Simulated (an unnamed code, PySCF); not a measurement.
Molecule: sum formula Si$_{2}$N$_{2}$H$_{7}$, charge 0, multiplicity 2. It need not be the lowest isomer of its formula. 
Structure (B3LYP-D3(BJ)/def2-TZVP (unnamed code) minimum search):
```
N
H 1 1.0117
Si 1 1.7173 2 115.16
Si 1 1.7329 2 115.68 3 171.08
N 3 1.7505 1 112.96 2 84.00
H 5 1.0240 3 113.27 1 178.31
H 4 1.4792 1 106.88 2 178.72
H 4 1.4831 7 109.81 1 120.34
H 4 1.4832 7 109.25 8 117.63
H 3 1.4834 1 108.07 2 -156.03
H 3 1.4863 10 111.42 1 -119.34
```
Charge 0, spin multiplicity 2.


Wanted: enthalpy of formation at 298 K (from the atomisation energy, B3LYP-D3(BJ)/def2-TZVP harmonic zero-point and thermal terms from PySCF, and the atoms' enthalpies of formation in the G2/97 table, which holds older values for B and Si; no spin-orbit terms, and no core term in the frozen-core levels), in kcal/mol. Cores are frozen in the correlated levels unless marked. UHF or UKS for open shells. No spin-orbit coupling. No relativistic terms. The coupled-cluster limit lacks core correlation, which all-electron functionals hold. CBS marks a two-point X^-3 extrapolation of the correlation energy; Hartree-Fock from the larger set.

```csv
level,program,enthalpy of formation at 298 K (kcal/mol)
HF/aug-cc-pV(D+d)Z,unnamed code,269.4
r2SCAN-D4/def2-TZVPD,unnamed code + dftd4,20.1
CAM-B3LYP-D4/def2-TZVPD,unnamed code + dftd4,8.3
CAM-B3LYP/def2-TZVPD,unnamed code,13.0
MP2/6-31G*,unnamed code,135.2
SCS-MP2/aug-cc-pV(T+d)Z,unnamed code,26.5
SCS-MP2/cc-pV(Q+d)Z,unnamed code,13.2
CCSD/aug-cc-pV(D+d)Z,unnamed code,95.8
"CCSD/CBS(cc-pV(T+d)Z,cc-pV(Q+d)Z)",unnamed code,26.4
"CCSD(T)/CBS(cc-pV(T+d)Z,cc-pV(Q+d)Z)",unnamed code,15.8
```
